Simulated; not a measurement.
Program: an electronic-structure code.

input.yaml

```yaml
crystal:
  periodic: [false, false, false]
  atoms:
    - { symbol: C, position_ang: [-0.684075, 0.817355, -0.853921] }
    - { symbol: Si, position_ang: [0.844722, 0.186391, 0.060074] }
    - { symbol: "N", position_ang: [0.381854, -0.99515, 1.240504] }
    - { symbol: H, position_ang: [-1.210241, -0.010645, -1.336405] }
    - { symbol: H, position_ang: [-0.402857, 1.542313, -1.621004] }
    - { symbol: H, position_ang: [-1.380389, 1.310098, -0.171157] }
    - { symbol: H, position_ang: [1.785272, -0.485164, -0.877168] }
    - { symbol: H, position_ang: [1.065842, -1.627567, 1.609819] }
    - { symbol: H, position_ang: [-0.311628, -0.784032, 1.932157] }
magnetization:
  spin_polarized: true
  initial_magnetization: 1
basis:
  gaussian: { orbitals: def2-SVP }
hamiltonian:
  xc: hf
neb:
  order_check: false
  images: 0
  f_tol: 0.05
  max_iterations: 8
  final_atoms:
    - { symbol: C, position_ang: [-0.66439169, 0.79119692, -0.89209643] }
    - { symbol: Si, position_ang: [0.85448358, -0.05329178, -0.15021849] }
    - { symbol: "N", position_ang: [0.43861885, -0.78958742, 1.36264848] }
    - { symbol: H, position_ang: [-0.42486772, 1.22740814, -1.8642777] }
    - { symbol: H, position_ang: [-1.0267618, 1.5953199, -0.24720866] }
    - { symbol: H, position_ang: [-1.47623293, 0.07137469, -1.02629113] }
    - { symbol: H, position_ang: [1.3523864, -1.13553036, -1.04218901] }
    - { symbol: H, position_ang: [1.02474312, -1.5029521, 1.75188759] }
    - { symbol: H, position_ang: [0.01052219, -0.25033899, 2.09064435] }
  initial_path:
    images:
      - { positions_ang: [[-0.684075, 0.817355, -0.853921], [0.844722, 0.186391, 0.060074], [0.381854, -0.99515, 1.240504], [-1.210241, -0.010645, -1.336405], [-0.402857, 1.542313, -1.621004], [-1.380389, 1.310098, -0.171157], [1.785272, -0.485164, -0.877168], [1.065842, -1.627567, 1.609819], [-0.311628, -0.784032, 1.932157]] }
      - { positions_ang: [[-0.66171521, 0.79192471, -0.85907191], [0.82142738, 0.1205427, 0.02107409], [0.33853567, -0.96937419, 1.25259922], [-1.04684965, 0.14545107, -1.51648269], [-0.45939899, 1.6509449, -1.38299], [-1.45766932, 1.05549354, -0.22627421], [1.68782562, -0.64063098, -0.90685348], [1.07609778, -1.57643699, 1.6164583], [-0.20975327, -0.62431576, 1.98443968]] }
      - { positions_ang: [[-0.63935543, 0.76649441, -0.86422281], [0.79813276, 0.0546944, -0.01792581], [0.29521733, -0.94359837, 1.26469444], [-0.88345831, 0.30154713, -1.69656038], [-0.51594098, 1.7595768, -1.144976], [-1.53494965, 0.80088909, -0.28139141], [1.59037925, -0.79609796, -0.93653896], [1.08635355, -1.52530698, 1.62309759], [-0.10787853, -0.46459951, 2.03672236]] }
      - { positions_ang: [[-0.61699564, 0.74106412, -0.86937372], [0.77483814, -0.01115391, -0.05692572], [0.251899, -0.91782256, 1.27678966], [-0.72006696, 0.4576432, -1.87663807], [-0.57248296, 1.86820871, -0.90696201], [-1.61222997, 0.54628463, -0.33650862], [1.49293287, -0.95156495, -0.96622444], [1.09660933, -1.47417698, 1.62973689], [-0.0060038, -0.30488327, 2.08900503]] }
      - { positions_ang: [[-0.63279433, 0.75777505, -0.87694796], [0.80138662, -0.02519986, -0.08802331], [0.31413895, -0.87507751, 1.30540927], [-0.62166721, 0.71423151, -1.87251795], [-0.72390924, 1.77724577, -0.68704422], [-1.56689762, 0.38798132, -0.56643613], [1.44608405, -1.01288675, -0.99154596], [1.07265392, -1.48376868, 1.67045379], [-0.00049513, -0.28670184, 2.08955147]] }
      - { positions_ang: [[-0.64859301, 0.77448599, -0.88452219], [0.8279351, -0.03924582, -0.1191209], [0.3763789, -0.83233247, 1.33402887], [-0.52326747, 0.97081983, -1.86839782], [-0.87533552, 1.68628284, -0.46712644], [-1.52156528, 0.229678, -0.79636363], [1.39923523, -1.07420855, -1.01686749], [1.04869852, -1.49336039, 1.71117069], [0.00501353, -0.26852042, 2.09009791]] }
      - { positions_ang: [[-0.66439169, 0.79119692, -0.89209643], [0.85448358, -0.05329178, -0.15021849], [0.43861885, -0.78958742, 1.36264848], [-0.42486772, 1.22740814, -1.8642777], [-1.0267618, 1.5953199, -0.24720866], [-1.47623293, 0.07137469, -1.02629113], [1.3523864, -1.13553036, -1.04218901], [1.02474312, -1.5029521, 1.75188759], [0.01052219, -0.25033899, 2.09064435]] }
```

Run as:

```bash
$ dft run input.yaml --threads 1 --pin off --max-ram 2048MiB --backend cpu --events-out ev --progress --plain --runs-dir out
```

**Question.** What happens when this is run?

**Answer.** The input was rejected before any iteration.

```
Error: 2 input errors — fix all and re-run
  1. invalid value for `neb.images`: must be ≥ 1; got 0
  2. invalid value for `neb.initial_path`: its number of entries is 7 where neb.images is 0 — a listed band holds both endpoints and every movable image in path order, neb.images + 2 = 2 entries, and is never re-spaced: set neb.images to 5, or list 2 entries
```

The run behind this (9 atoms in its input) lasted 0.07 s of wall time on one thread of Intel Xeon at 2.5 GHz (Skylake/Cascade Lake). The host was shared, so the time is rough. The program was a development build.
